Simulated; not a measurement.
Program: an electronic-structure code.

The input (input.yaml):

```yaml
crystal:
  periodic: [false, false, false]
  atoms:
    - { symbol: Al, position_ang: [0.352973, -0.087719, 0.188227] }
    - { symbol: H, position_ang: [0.277875, -0.258115, 1.763009] }
    - { symbol: H, position_ang: [1.670871, 0.255433, -0.608053] }
    - { symbol: O, position_ang: [-1.043911, -0.274523, -0.76277] }
    - { symbol: H, position_ang: [-1.930306, -0.481776, -0.465812] }
basis:
  gaussian: { orbitals: def2-SVP }
hamiltonian:
  xc: r2scanh
  dispersion: d4
neb:
  order_check: false
  images: 3
  f_tol: 0.05
  max_iterations: 8
  climbing: false
  final_atoms:
    - { symbol: Al, position_ang: [-1.83680862, -0.6188759, 1.47755611] }
    - { symbol: H, position_ang: [1.3225193, 0.12349529, -0.09056969] }
    - { symbol: H, position_ang: [2.05598925, 0.27611119, -0.20680325] }
    - { symbol: O, position_ang: [-1.24327942, -0.37719808, -0.08055181] }
    - { symbol: H, position_ang: [-0.9709185, -0.2502325, -0.98503036] }
  initial_path: idpp
  optimiser: bfgs
```

Run as:

```bash
$ dft run input.yaml --threads 1 --pin off --max-ram 2048MiB --backend cpu --events-out ev --progress --plain --runs-dir out
```

Task: What happens when this is run?

Result: The input was rejected before any iteration.

```
Error: YAML parse error: error: line 27 column 14: unknown variant `bfgs`, expected one of quadratic_models, fire, lbfgs
  --> <input>:27:14
   |
25 |     - { symbol: H, position_ang: [-0.9709185, -0.2502325, -0.98503036] }
26 |   initial_path: idpp
27 |   optimiser: bfgs
   |              ^ unknown variant `bfgs`, expected one of quadratic_models, fire, lbfgs
```

The r2SCANh-D4/def2-SVP path search behind this (5 atoms in its input) lasted 0.02 s of wall time on one thread of Intel Xeon at 2.6 GHz (Ice Lake). The host was shared, and the program was a development build.
